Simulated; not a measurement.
# How the elastic constant C12 of rock-salt MgSe moves with the method

No measured value is used here.

```csv
level (code),value (GPa),cell (Å³/atom)
LDA,35.9,19.59
PBE,?,20.89
r²SCAN,37.0,20.48
HSE06,36.9,20.40
LC-ωPBE,40.2,19.95
r²SCANh,37.7,20.39
Hartree–Fock,?,21.63
```

**Question.** Complete the blanks.

**Answer.** 
- PBE, value (GPa): 33.9
- Hartree–Fock, value (GPa): 42.4

Each level is taken at its own relaxed cell. Cutoffs and k meshes differ between the levels. The program's density-functional and Hartree–Fock values are scalar-relativistic unless marked +SOC, with PAW data made under PBE.
